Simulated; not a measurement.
A run for the program: R-PBE0/def2-TZVPPD on CHN (SMILES C#N) with ghost functions, monomers drawn apart or pushed together. Files ending in .json are basis or fitting sets from the Basis Set Exchange.

Input:
```yaml
crystal:
  periodic: [false, false, false]
  atoms:
    - {symbol: C, position_ang: [0.17010812, 0.56811623, -0.69665969]}
    - {symbol: N, position_ang: [0.09934828, 0.34565917, 0.42524776]}
    - {symbol: H, position_ang: [0.23595863, 0.77510770, -1.74111715]}
basis:
  gaussian:
    orbitals: def2-TZVPPD.json
    ghost_atoms:
      - {symbol: H, position_ang: [-0.04484422, -0.10928239, 2.91054036]}
      - {symbol: H, position_ang: [-0.08643550, -0.24063314, 3.64274154]}
hamiltonian:
  xc: {name: PBE0}
scf: {lower_state_search: off}
```

The head of its log:

```
WARN dft: RAYON_NUM_THREADS=1 ignored (pool sized by the plan → 1); use --threads N
Functional definition: PBE0
these checks for a lower state are left out or cut short: stability, starts, cluster_reference, orbital_swaps, neighbouring_geometries, increment
integrals: 0.02 GiB planned
516 factors; their error is unknown
mean field: 0.28 GiB planned
mean field evaluation 1: about -2536.8169 eV, gradient 4.0e1 eV
mean field evaluation 2: about -2531.2583 eV, gradient 6.3e1 eV
```

Predict the final total energy.

-93.3460 hartree.
